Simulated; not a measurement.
Relaxation of C$_{4}$H$_{10}$N$_{2}$ (16 atoms, charge 0, multiplicity 1), to a largest force component of 0.015 eV/Å in at most 40 steps.

These are results of RKS B3LYP/def2-SVP, not measurements.

```xyz
16
Properties=species:S:1:pos:R:3
C -1.817 -0.652 -0.224
C -0.550 -0.840 -0.288
N -0.003 -1.521 -1.349
C 0.438 -0.384 0.843
C 1.276 0.789 0.486
N 0.544 2.053 0.232
H -2.293 -0.086 0.606
H -2.494 -0.927 -1.028
H -0.532 -1.529 -2.139
H 0.999 -1.269 -1.500
H 0.983 -1.245 1.161
H -0.210 -0.138 1.754
H 1.853 0.588 -0.379
H 1.927 0.988 1.362
H -0.099 1.859 -0.540
H -0.045 2.290 1.050
```

Q: Where does it end, and by what steps?

A: The forces met the threshold. After 10 steps the energy has fallen by 0.602 eV; H15 moved furthest, 0.21 Å.

```tsv
step	energy less start (eV)	largest force component (eV/Å)	accepted
0	0.0000	4.696	yes
1	-0.5260	1.428	yes
2	-0.5814	0.390	yes
3	-0.5810	0.595	no
4	-0.5985	0.170	yes
5	-0.6004	0.059	yes
6	-0.6010	0.017	yes
7	-0.6014	0.029	yes
8	-0.6018	0.042	yes
9	-0.6021	0.027	yes
10	-0.6021	0.010	yes
```

```xyz
16
Properties=species:S:1:pos:R:3
C -1.861 -0.538 -0.263
C -0.546 -0.847 -0.271
N 0.065 -1.576 -1.286
C 0.388 -0.421 0.837
C 1.231 0.828 0.474
N 0.493 2.061 0.259
H -2.309 -0.043 0.599
H -2.524 -0.818 -1.088
H -0.449 -1.658 -2.157
H 1.055 -1.409 -1.433
H 1.066 -1.259 1.083
H -0.197 -0.203 1.744
H 1.824 0.616 -0.436
H 1.970 0.997 1.275
H -0.259 1.901 -0.415
H 0.029 2.346 1.123
```

Run time: 63 s on 2 threads of Intel(R) Xeon(R) Platinum 8488C (Sapphire Rapids), with other jobs on the host, peak memory 0.38 GiB.
